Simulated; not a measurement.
C4H6O2, SMILES `CC(=O)CC=O`, relaxed with RKS PBE-D4/def2-SVP from a rough embedded geometry. The force threshold is 0.03 eV/Å; the program also tests the step.

Total charge 0; spin multiplicity 1.

Start:

```xyz
12

C     0.603    0.020   -1.428
C     0.655    0.663   -0.091
O     1.249    1.765    0.085
C     0.060   -0.115    1.030
C    -1.383   -0.414    0.912
O    -2.066   -0.239   -0.097
H     1.459    0.435   -2.080
H     0.685   -1.051   -1.374
H    -0.319    0.298   -1.932
H     0.657   -1.003    1.178
H     0.248    0.464    1.961
H    -1.849   -0.823    1.836
```

Q: By how much does the energy fall, and how many steps does the optimiser take? (An estimate is asked.)

A: The calculation gave: 6.85 kcal/mol, in 18 steps, 1 of them rejected.

Q: Which bonds change most? (Estimate.)

A: The calculation gave: C2–C4 from 1.488 to 1.537 Å; C1–H7 from 1.153 to 1.105 Å; C4–C5 from 1.478 to 1.524 Å; C2–O3 from 1.264 to 1.219 Å.

Q: Give the relaxed structure. (An estimate is asked.)

A: the program gave:
```xyz
12

C     0.668    0.059   -1.472
C     0.750    0.650   -0.086
O     1.313    1.701    0.166
C     0.064   -0.141    1.040
C    -1.444   -0.322    0.911
O    -2.065   -0.403   -0.130
H     1.167    0.723   -2.200
H     1.140   -0.946   -1.489
H    -0.402   -0.095   -1.729
H     0.485   -1.173    1.071
H     0.301    0.340    2.010
H    -1.977   -0.393    1.907
```
